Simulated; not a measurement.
in.yaml

```yaml
crystal:
  periodic: [false, false, false]
  atoms:
    - {symbol: Si, position_ang: [0.000000, 0.000000, 5.081564]}
    - {symbol: Al, position_ang: [0.000000, 0.000000, -0.595761]}
    - {symbol: H, position_ang: [0.000000, 0.000000, -4.485802]}
basis:
  gaussian: {orbitals: def2-SVP, fitting: {mean_field: def2-universal-jkfit}}
magnetization: {spin_polarized: false, initial_magnetization: 2}
correlation: {active_space: {window: {electrons: 2, orbitals: 5}, fixed_orbitals: true}}
```

```sh
$ dft run in.yaml --threads 1 --pin off --events-out ev --progress --plain --max-ram 2393MiB
```

Problem. Roughly how long does this take on 1 thread of Arm Neoverse V1, shared host, and how much host memory?

Solution. 1.7 s wall and 0.07 GiB.

```
274 factors; integrals over basis functions are off by at most 6.5e-1 eV
mean field evaluation 1: about -14446.6836 eV, gradient 1.1e1 eV
mean field evaluation 2: about -14442.3780 eV, gradient 1.5e1 eV
mean field evaluation 4: about -14447.6227 eV, gradient 7.1e0 eV
mean field evaluation 8: about -14448.3663 eV, gradient 3.1e0 eV
mean field evaluation 16: about -14445.5625 eV, gradient 1.3e1 eV
mean field evaluation 32: about -14448.6237 eV, gradient 2.8e-2 eV
mean field evaluation 64: about -14448.6007 eV, gradient 2.8e-1 eV
mean field evaluation 96: about -14448.4998 eV, gradient 1.2e-2 eV
mean field evaluation 128: about -14448.4201 eV, gradient 2.5e0 eV
mean field evaluation 160: about -14448.5809 eV, gradient 8.5e-4 eV
mean field -14448.62366241 eV, -530.9771259648 hartree, gradient 9.5e-7 eV, S^2 2.000000; 24 other end points of the search recorded, 0 dependent functions left out
reference -14448.62366241 eV, -530.9771259648 hartree; 15, 13 occupied and 26, 28 virtual orbitals, 274 factors
state -14448.62366241 eV, -530.9771259648 hartree
Total energy: -14448.62366241 eV, -530.9771259648 hartree
```

Natural occupations: 1.0000 1.0000 0.0000 0.0000 0.0000.
